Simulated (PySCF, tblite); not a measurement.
Isomers of C5H12N (doublet state). Level: GFN2-xTB in tblite, geometry and Hessian alike; calculated harmonic values, unscaled, isolated species. Errors from tens to a few hundred cm⁻¹ against measured bands are possible. One conformer each. Open shells enter through the occupations alone, without spin polarisation, and single modes of such species can be off by tens of per cent.

Electronic energies: B3LYP/pcH-1 single points on the GFN2-xTB geometries (PySCF, gas phase).

| SMILES | electronic energy, lowest = 0 (kJ/mol) |
| --- | --- |
| [CH2]C[C@H](C)NC | 62.7 |
| C[CH][C@@H](C)NC | 28.4 |
| [CH2][C@H](C)[C@@H](C)N | 20.3 |
| [CH2][C@H](C)NCC | 45.8 |
| C[N]CC(C)C | 16.4 |
| [CH2][C@@H](N)C(C)C | 22.8 |
| CC[N]C(C)C | 0.0 |

Question: How do GFN2-xTB zero-point energies change the relative energies?

Answer: 
| SMILES | ZPE (kJ/mol) | of it from modes above 1550 cm⁻¹ | electronic (kJ/mol) | with ZPE, lowest = 0 (kJ/mol) | lowest mode (cm⁻¹) | rings |
| --- | --- | --- | --- | --- | --- | --- |
| CC[N]C(C)C | 418.7 | 213.3 | 0.0 | 0.0 | 21 | 0 |
| C[N]CC(C)C | 419.8 | 212.3 | 16.4 | 17.5 | 49 | 0 |
| [CH2][C@H](C)[C@@H](C)N | 419.0 | 221.9 | 20.3 | 20.7 | 80 | 0 |
| [CH2][C@@H](N)C(C)C | 418.3 | 231.1 | 22.8 | 22.4 | 82 | 0 |
| C[CH][C@@H](C)NC | 418.2 | 215.7 | 28.4 | 27.9 | 77 | 0 |
| [CH2][C@H](C)NCC | 418.7 | 219.3 | 45.8 | 45.8 | 63 | 0 |
| [CH2]C[C@H](C)NC | 418.9 | 215.5 | 62.7 | 63.0 | 131 | 0 |

The zero-point energies span 1.6 kJ/mol, from `C[CH][C@@H](C)NC` to `C[N]CC(C)C`. The order is unchanged.

Question: And how do the electronic energies of GFN2-xTB itself compare?

Answer: `CC[N]C(C)C` 0.0; `C[N]CC(C)C` 0.1; `[CH2][C@H](C)[C@@H](C)N` 59.1; `[CH2][C@@H](N)C(C)C` 60.7; `C[CH][C@@H](C)NC` 40.5; `[CH2][C@H](C)NCC` 49.9; `[CH2]C[C@H](C)NC` 45.0 kJ/mol, lowest = 0. Against the energies above, taken from the same isomer `CC[N]C(C)C`, the largest difference is 38.8 kJ/mol.

Question: What do entropy and thermal enthalpy add at 298.15 K and 1 bar (rigid rotor, harmonic oscillator, one conformer each)?

Answer: 
```csv
SMILES,point group,symmetry number,S (J/(mol K)),H − H(0) (kJ/mol),ZPE + H − H(0) − TS (kJ/mol)
C[N]CC(C)C,C1,1,381.5,24.81,330.9
[CH2][C@H](C)[C@@H](C)N,C1,1,369.9,25.08,333.8
[CH2][C@@H](N)C(C)C,C1,1,374.4,25.55,332.2
C[CH][C@@H](C)NC,C1,1,377.5,25.34,331.0
[CH2][C@H](C)NCC,C1,1,372.6,24.84,332.4
[CH2]C[C@H](C)NC,C1,1,357.2,23.26,335.7
```

S holds R ln(2S + 1) for the spin.

Not tabulated: `CC[N]C(C)C` (lowest mode only 21 cm⁻¹).

Wall time of the runs with 18 atoms in the input: PySCF (7 runs), 51 to 98 s each. They ran on one thread of various AMD EPYC, Arm Neoverse and Intel Xeon processors. The times give a sense of scale. The hosts were shared, so the times are rough.
